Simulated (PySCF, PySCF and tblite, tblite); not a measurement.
# Butane, 2-methyl- (C₅H₁₂): conformers and averaged spectra, part 2 of 3

PySCF and tblite. Atoms count from 0. Earlier steps stand in the parts before.

### 7 Shieldings, conformer 2: wB97X-D/pcSseg-1 in chloroform

The job: settings as JSON, then the geometry in Å.

```
{"job": {"xc": "wB97X-D", "basis": "pcSseg-1", "solvent": "chloroform", "kind": "nmr", "pop": false}, "charge": 0, "multiplicity": 1}
C      1.841190     0.104368     0.047234
C      0.622605     1.016795     0.035300
C     -0.740127     0.311548    -0.012800
C     -0.932555    -0.496346    -1.292307
C     -0.995371    -0.546376     1.222394
H      1.846260    -0.564184     0.922312
H      2.770707     0.692878     0.082332
H      1.890516    -0.528228    -0.852831
H      0.647674     1.664271     0.929464
H      0.691267     1.699538    -0.829887
H     -1.499705     1.114620    -0.015774
H     -0.246249    -1.357264    -1.334239
H     -1.956888    -0.894533    -1.359115
H     -0.752684     0.118095    -2.188429
H     -0.862032     0.032031     2.150089
H     -0.310541    -1.408490     1.264808
H     -2.021064    -0.946691     1.221538
```

The log of the run:

```text
coarse grid: 12872 points
cycle   1  E = -197.6236514919  dE =  3.407e-01  |g| = 2.515e-01  |ddm| = 3.248e+00
cycle   2  E = -197.6348912299  dE = -1.124e-02  |g| = 1.720e-01  |ddm| = 3.327e-01
cycle   3  E = -197.6422523108  dE = -7.361e-03  |g| = 2.122e-02  |ddm| = 1.338e-01
cycle   4  E = -197.6423820855  dE = -1.298e-04  |g| = 5.535e-03  |ddm| = 2.649e-02
cycle   5  E = -197.6423890118  dE = -6.926e-06  |g| = 1.358e-03  |ddm| = 5.122e-03
final grid: 120504 points
cycle   6  E = -197.6769124765  dE = -1.937e-04  |g| = 3.194e-03  |ddm| = 4.036e-02
cycle   7  E = -197.6769157443  dE = -3.268e-06  |g| = 1.647e-03  |ddm| = 7.609e-03
cycle   8  E = -197.6769163319  dE = -5.876e-07  |g| = 6.192e-04  |ddm| = 1.809e-03
cycle   9  E = -197.6769164552  dE = -1.233e-07  |g| = 6.204e-05  |ddm| = 9.863e-04
cycle  10  E = -197.6769164567  dE = -1.547e-09  |g| = 2.944e-05  |ddm| = 1.773e-04
cycle  11  E = -197.6769164570  dE = -2.578e-10  |g| = 6.025e-06  |ddm| = 4.586e-05
converged SCF energy = -197.6769164570

GIAO shielding tensors (ppm)
atom      isotropic    diamagn.    paramagn.     s11        s22        s33       span
  0 C      177.335     247.478     -70.143    172.505    174.513    184.987     12.482
  1 C      153.543     247.095     -93.552    141.106    149.507    170.015     28.909
  2 C      156.584     244.986     -88.402    151.605    156.144    162.003     10.398
  3 C      163.668     247.960     -84.293    144.891    159.556    186.555     41.664
  4 C      163.667     247.959     -84.292    144.889    159.554    186.558     41.669
  5 H       30.528      30.647      -0.120     25.502     29.998     36.082     10.581
  6 H       30.549      28.534       2.015     25.991     27.636     38.020     12.029
  7 H       30.528      30.645      -0.116     25.503     29.997     36.085     10.582
  8 H       30.067      31.431      -1.364     25.472     28.770     35.959     10.487
  9 H       30.067      31.432      -1.364     25.473     28.771     35.958     10.485
 10 H       29.821      31.951      -2.130     26.527     27.156     35.779      9.252
 11 H       30.406      31.219      -0.813     26.596     29.703     34.921      8.325
 12 H       30.408      29.942       0.466     26.138     28.137     36.949     10.811
 13 H       30.560      30.436       0.124     26.271     27.972     37.437     11.166
 14 H       30.559      30.437       0.122     26.271     27.969     37.437     11.166
 15 H       30.405      31.219      -0.814     26.593     29.704     34.919      8.326
 16 H       30.409      29.942       0.466     26.138     28.139     36.949     10.811
```

It took 16 s on 1 thread of Arm Neoverse V2, shared host; peak memory 0.86 GiB.

In short: HOMO -10.61 eV, LUMO 3.28 eV; dipole 0.10 D.

### 8 Single-point energy, conformer 2: CAM-B3LYP/def2-TZVP in chloroform

Changed since step 7:

```diff
@@ -1,2 +1,2 @@
-{"job": {"xc": "wB97X-D", "basis": "pcSseg-1", "solvent": "chloroform", "kind": "nmr", "pop": false}, "charge": 0, "multiplicity": 1}
+{"job": {"xc": "CAM-B3LYP", "basis": "def2-TZVP", "solvent": "chloroform", "kind": "sp"}, "charge": 0, "multiplicity": 1}
 C      1.841190     0.104368     0.047234
```

The log of the run:

```text
coarse grid: 12872 points
cycle   1  E = -197.6896326138  dE =  2.749e-01  |g| = 3.328e-01  |ddm| = 2.645e+00
cycle   2  E = -197.6990887099  dE = -9.456e-03  |g| = 2.849e-01  |ddm| = 4.398e-01
cycle   3  E = -197.7191494361  dE = -2.006e-02  |g| = 2.450e-02  |ddm| = 2.117e-01
cycle   4  E = -197.7192958915  dE = -1.465e-04  |g| = 1.008e-02  |ddm| = 2.809e-02
cycle   5  E = -197.7193179971  dE = -2.211e-05  |g| = 2.361e-03  |ddm| = 7.835e-03
cycle   6  E = -197.7193192820  dE = -1.285e-06  |g| = 3.379e-04  |ddm| = 1.798e-03
final grid: 120504 points
cycle   7  E = -197.7126568558  dE = -5.254e-05  |g| = 4.412e-03  |ddm| = 4.368e-02
cycle   8  E = -197.7126578370  dE = -9.812e-07  |g| = 3.928e-03  |ddm| = 7.060e-03
cycle   9  E = -197.7126615752  dE = -3.738e-06  |g| = 2.238e-04  |ddm| = 2.741e-03
cycle  10  E = -197.7126615875  dE = -1.230e-08  |g| = 1.097e-04  |ddm| = 5.423e-04
cycle  11  E = -197.7126615902  dE = -2.693e-09  |g| = 2.492e-05  |ddm| = 1.088e-04
cycle  12  E = -197.7126615903  dE = -1.563e-10  |g| = 3.799e-06  |ddm| = 3.884e-05
converged SCF energy = -197.7126615903
```

Wall time 16 s (1 thread of Arm Neoverse V2, shared host); peak memory 0.98 GiB.

Key values: HOMO -10.07 eV, LUMO 1.95 eV; dipole 0.18 D.

### 9 Couplings, conformer 1: B3LYP/pcSseg-1+pcJ-1

The job: settings as JSON, then the geometry in Å.

```
{"job": {"xc": "B3LYP", "basis": {"default": "pcSseg-1", "H": "pcJ-1"}, "nuclei": ["H", "F", "P", "Si", "B"], "kind": "j"}, "charge": 0, "multiplicity": 1}
C      2.079104     0.017765     0.028200
C      0.773897    -0.622536    -0.420422
C     -0.483502    -0.082512     0.266826
C     -0.703120     1.402670    -0.003670
C     -1.708212    -0.893017    -0.143846
H      2.124085     1.087968    -0.225407
H      2.944355    -0.466422    -0.449115
H      2.211069    -0.069248     1.119346
H      0.657076    -0.504019    -1.513891
H      0.825796    -1.710832    -0.242627
H     -0.343418    -0.210426     1.357224
H     -1.617526     1.764496     0.491283
H      0.132984     2.019411     0.357752
H     -0.814703     1.590124    -1.085152
H     -1.892628    -0.801656    -1.227383
H     -2.614399    -0.546689     0.376888
H     -1.577854    -1.963048     0.081649
```

The log of the run:

```text
coarse grid: 12872 points
cycle   1  E = -197.6591856201  dE =  9.176e-02  |g| = 4.872e-01  |ddm| = 2.835e+00
cycle   2  E = -197.6232802975  dE =  3.591e-02  |g| = 6.133e-01  |ddm| = 9.394e-01
cycle   3  E = -197.7249609093  dE = -1.017e-01  |g| = 3.691e-02  |ddm| = 5.512e-01
cycle   4  E = -197.7251674729  dE = -2.066e-04  |g| = 2.189e-02  |ddm| = 5.130e-02
cycle   5  E = -197.7252775398  dE = -1.101e-04  |g| = 3.687e-03  |ddm| = 1.772e-02
cycle   6  E = -197.7252805904  dE = -3.051e-06  |g| = 4.471e-04  |ddm| = 3.231e-03
final grid: 120504 points
cycle   7  E = -197.7677791336  dE = -4.167e-05  |g| = 6.305e-03  |ddm| = 2.333e-02
cycle   8  E = -197.7677728565  dE =  6.277e-06  |g| = 7.937e-03  |ddm| = 1.122e-02
cycle   9  E = -197.7677893835  dE = -1.653e-05  |g| = 3.493e-04  |ddm| = 6.609e-03
cycle  10  E = -197.7677894034  dE = -1.995e-08  |g| = 2.058e-04  |ddm| = 4.949e-04
cycle  11  E = -197.7677894132  dE = -9.826e-09  |g| = 2.475e-05  |ddm| = 1.518e-04
cycle  12  E = -197.7677894134  dE = -1.403e-10  |g| = 3.660e-06  |ddm| = 2.524e-05
converged SCF energy = -197.7677894134

Indirect spin-spin couplings (Hz)
  i      j    bonds     total        FC       PSO       DSO        SD
  5 H    6 H    2    -14.640   -14.515     2.363    -2.488         -
  5 H    7 H    2    -13.584   -13.469     2.278    -2.393         -
  5 H    8 H    3      5.016     5.123     0.288    -0.396         -
  5 H    9 H    3     16.785    17.200     2.342    -2.757         -
  5 H   10 H    4     -0.401    -0.253     0.424    -0.572         -
  5 H   11 H    5     -0.218    -0.090     0.774    -0.901         -
  5 H   15 H    5     -0.276    -0.118     0.905    -1.063         -
  6 H    7 H    2    -14.512   -14.367     2.393    -2.539         -
  6 H    8 H    3      2.993     3.129     0.389    -0.525         -
  6 H    9 H    3      4.863     4.972     0.228    -0.337         -
  6 H   10 H    4     -0.576    -0.359     1.170    -1.386         -
  6 H   11 H    5     -0.365    -0.151     1.232    -1.446         -
  6 H   12 H    5     -0.169    -0.036     0.808    -0.941         -
  6 H   14 H    5     -0.192    -0.068     0.749    -0.873         -
  6 H   15 H    5      0.229     0.401     1.073    -1.245         -
  7 H    8 H    3     16.241    16.653     2.352    -2.763         -
  7 H    9 H    3      3.504     3.646     0.462    -0.604         -
  7 H   15 H    5     -0.266    -0.135     0.758    -0.889         -
  8 H    9 H    2    -15.095   -15.102     1.792    -1.785         -
  8 H   10 H    3     12.167    12.568     2.296    -2.697         -
  8 H   11 H    4     -0.514    -0.283     1.269    -1.499         -
  8 H   12 H    4     -0.404    -0.245     0.453    -0.612         -
  8 H   15 H    4     -0.542    -0.306     1.292    -1.528         -
  8 H   16 H    4     -0.368    -0.249     0.381    -0.501         -
  9 H   10 H    3      3.131     3.186     0.184    -0.239         -
  9 H   11 H    4      1.762     2.002     1.515    -1.756         -
  9 H   12 H    4     -0.729    -0.455     1.378    -1.652         -
  9 H   13 H    4     -0.487    -0.255     1.267    -1.499         -
  9 H   14 H    4     -0.374    -0.274     0.247    -0.347         -
 10 H   11 H    3      3.227     3.321     0.274    -0.367         -
 10 H   12 H    3      4.101     4.172     0.144    -0.216         -
 10 H   13 H    3     14.183    14.588     2.323    -2.728         -
 10 H   14 H    3     14.357    14.769     2.336    -2.747         -
 10 H   15 H    3      3.796     3.889     0.244    -0.337         -
 10 H   16 H    3      3.662     3.745     0.235    -0.318         -
 11 H   12 H    2    -14.257   -14.154     2.272    -2.374         -
 11 H   13 H    2    -14.123   -14.019     2.242    -2.346         -
 11 H   14 H    4     -0.391    -0.250     0.399    -0.540         -
 12 H   13 H    2    -13.693   -13.602     2.203    -2.294         -
 12 H   14 H    4     -0.503    -0.253     1.335    -1.584         -
 12 H   15 H    4     -0.166     0.071     1.243    -1.480         -
 12 H   16 H    4      3.434     3.678     1.540    -1.783         -
 13 H   15 H    4     -0.387    -0.235     0.484    -0.636         -
 13 H   16 H    4     -0.523    -0.273     1.333    -1.583         -
 14 H   15 H    2    -13.963   -13.857     2.280    -2.386         -
 14 H   16 H    2    -13.860   -13.755     2.269    -2.374         -
 15 H   16 H    2    -13.760   -13.632     2.352    -2.480         -
```

It took 24 s on 1 thread of Arm Neoverse V2, shared host; peak memory 0.89 GiB.

In short: HOMO -8.62 eV, LUMO 1.13 eV; dipole 0.09 D.

### 10 Couplings, conformer 2: B3LYP/pcSseg-1+pcJ-1

The job: settings as JSON, then the geometry in Å.

```
{"job": {"xc": "B3LYP", "basis": {"default": "pcSseg-1", "H": "pcJ-1"}, "nuclei": ["H", "F", "P", "Si", "B"], "kind": "j"}, "charge": 0, "multiplicity": 1}
C      1.841190     0.104368     0.047234
C      0.622605     1.016795     0.035300
C     -0.740127     0.311548    -0.012800
C     -0.932555    -0.496346    -1.292307
C     -0.995371    -0.546376     1.222394
H      1.846260    -0.564184     0.922312
H      2.770707     0.692878     0.082332
H      1.890516    -0.528228    -0.852831
H      0.647674     1.664271     0.929464
H      0.691267     1.699538    -0.829887
H     -1.499705     1.114620    -0.015774
H     -0.246249    -1.357264    -1.334239
H     -1.956888    -0.894533    -1.359115
H     -0.752684     0.118095    -2.188429
H     -0.862032     0.032031     2.150089
H     -0.310541    -1.408490     1.264808
H     -2.021064    -0.946691     1.221538
```

The log of the run:

```text
coarse grid: 12872 points
cycle   1  E = -197.6574564235  dE =  9.072e-02  |g| = 4.901e-01  |ddm| = 2.828e+00
cycle   2  E = -197.6179570865  dE =  3.950e-02  |g| = 6.279e-01  |ddm| = 9.453e-01
cycle   3  E = -197.7236902692  dE = -1.057e-01  |g| = 4.077e-02  |ddm| = 5.587e-01
cycle   4  E = -197.7239842876  dE = -2.940e-04  |g| = 1.934e-02  |ddm| = 5.289e-02
cycle   5  E = -197.7240657828  dE = -8.150e-05  |g| = 5.229e-03  |ddm| = 1.651e-02
cycle   6  E = -197.7240720367  dE = -6.254e-06  |g| = 6.248e-04  |ddm| = 4.981e-03
final grid: 120504 points
cycle   7  E = -197.7664704366  dE = -4.547e-05  |g| = 6.329e-03  |ddm| = 2.385e-02
cycle   8  E = -197.7664636959  dE =  6.741e-06  |g| = 8.091e-03  |ddm| = 1.114e-02
cycle   9  E = -197.7664806584  dE = -1.696e-05  |g| = 3.303e-04  |ddm| = 6.594e-03
cycle  10  E = -197.7664806754  dE = -1.694e-08  |g| = 2.003e-04  |ddm| = 4.737e-04
cycle  11  E = -197.7664806845  dE = -9.157e-09  |g| = 3.004e-05  |ddm| = 1.553e-04
cycle  12  E = -197.7664806847  dE = -2.010e-10  |g| = 4.412e-06  |ddm| = 3.011e-05
converged SCF energy = -197.7664806847

Indirect spin-spin couplings (Hz)
  i      j    bonds     total        FC       PSO       DSO        SD
  5 H    6 H    2    -14.798   -14.676     2.325    -2.447         -
  5 H    7 H    2    -13.528   -13.426     2.209    -2.310         -
  5 H    8 H    3      4.231     4.361     0.354    -0.484         -
  5 H    9 H    3     17.035    17.447     2.343    -2.755         -
  5 H   10 H    4     -0.835    -0.573     1.330    -1.593         -
  5 H   15 H    5      0.242    -0.140    -2.045     2.427         -
  5 H   16 H    5     -0.217    -0.089     0.802    -0.930         -
  6 H    7 H    2    -14.798   -14.676     2.325    -2.447         -
  6 H    8 H    3      4.061     4.180     0.295    -0.414         -
  6 H    9 H    3      4.056     4.176     0.296    -0.415         -
  6 H   11 H    5     -0.187    -0.054     0.780    -0.913         -
  6 H   12 H    5     -0.368    -0.154     1.238    -1.453         -
  6 H   15 H    5     -0.187    -0.054     0.780    -0.913         -
  6 H   16 H    5     -0.368    -0.154     1.238    -1.452         -
  7 H    8 H    3     17.031    17.443     2.343    -2.755         -
  7 H    9 H    3      4.237     4.367     0.353    -0.483         -
  7 H   10 H    4     -0.835    -0.573     1.330    -1.592         -
  7 H   11 H    5      0.244    -0.138    -2.043     2.425         -
  7 H   12 H    5     -0.216    -0.087     0.803    -0.931         -
  8 H    9 H    2    -15.292   -15.275     1.863    -1.879         -
  8 H   10 H    3      4.138     4.151    -0.060     0.047         -
  8 H   11 H    4     -0.820    -0.544     1.398    -1.674         -
  8 H   12 H    4      1.557     1.789     1.492    -1.723         -
  8 H   15 H    4     -0.433    -0.259     0.553    -0.727         -
  8 H   16 H    4     -0.285    -0.068     1.184    -1.401         -
  9 H   10 H    3      4.143     4.156    -0.061     0.048         -
  9 H   11 H    4     -0.433    -0.259     0.554    -0.729         -
  9 H   12 H    4     -0.286    -0.068     1.183    -1.400         -
  9 H   15 H    4     -0.820    -0.545     1.398    -1.674         -
  9 H   16 H    4      1.558     1.789     1.492    -1.723         -
 10 H   11 H    3     15.008    15.417     2.326    -2.734         -
 10 H   12 H    3      4.745     4.824     0.154    -0.233         -
 10 H   13 H    3      3.212     3.313     0.291    -0.393         -
 10 H   14 H    3      3.221     3.322     0.290    -0.391         -
 10 H   15 H    3     15.009    15.418     2.326    -2.734         -
 10 H   16 H    3      4.734     4.813     0.155    -0.234         -
 11 H   12 H    2    -14.368   -14.283     2.210    -2.294         -
 11 H   13 H    2    -13.658   -13.563     2.204    -2.298         -
 11 H   14 H    4     -0.461    -0.213     1.303    -1.551         -
 11 H   16 H    4     -0.375    -0.236     0.417    -0.557         -
 12 H   13 H    2    -14.065   -13.941     2.315    -2.439         -
 12 H   14 H    4     -0.172     0.069     1.295    -1.536         -
 12 H   15 H    4     -0.376    -0.236     0.420    -0.559         -
 13 H   14 H    4      3.482     3.724     1.549    -1.791         -
 13 H   15 H    4     -0.463    -0.215     1.303    -1.551         -
 13 H   16 H    4     -0.170     0.071     1.296    -1.537         -
 14 H   15 H    2    -13.655   -13.561     2.204    -2.298         -
 14 H   16 H    2    -14.063   -13.939     2.315    -2.440         -
 15 H   16 H    2    -14.369   -14.285     2.209    -2.294         -
```

It took 25 s on 1 thread of Arm Neoverse V2, shared host; peak memory 0.89 GiB.

This run: HOMO -8.61 eV, LUMO 1.02 eV; dipole 0.12 D.

(Continued in part 3 of 3.)
